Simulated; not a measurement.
The input, for the program:

```yaml
crystal:
  periodic: [false, false, false]
  atoms:
    - {symbol: Zr, position_ang: [0.000000, 0.000000, 0.000000]}
    - {symbol: C, position_ang: [0.000000, 0.000000, 1.754600]}
basis:
  gaussian: {orbitals: def2-SVP}
total_charge: 1
magnetization: {spin_polarized: true, initial_magnetization: 1}
hamiltonian: {xc: {name: B3LYP}}
```

```sh
$ dft run in.yaml --threads 1 --pin off --events-out ev --progress --plain --max-ram 2746MiB --backend cpu
```

Problem. Roughly how long does this take on 1 thread of AMD EPYC 7R13, shared host, and how much host memory?

Solution. 1.5 s wall and 0.16 GiB.

```
480 factors; their error is unknown
mean field evaluation 1: about -2274.9603 eV, gradient 7.2e1 eV
mean field evaluation 2: about -2137.0425 eV, gradient 1.1e2 eV
mean field evaluation 4: about -2302.0925 eV, gradient 1.5e1 eV
mean field evaluation 8: about -2303.3631 eV, gradient 2.7e-1 eV
mean field evaluation 16: about -2303.3834 eV, gradient 3.5e-4 eV
mean field -2303.38335270 eV, -84.6477769223 hartree, gradient 1.7e-5 eV, S^2 0.760295; 3 other end points of the search recorded, 0 dependent functions left out
reference -2303.38359918 eV, -84.6477859803 hartree; 9, 8 occupied and 36, 37 virtual orbitals, 480 factors
Total energy: -2303.38359918 eV, -84.6477859803 hartree
```
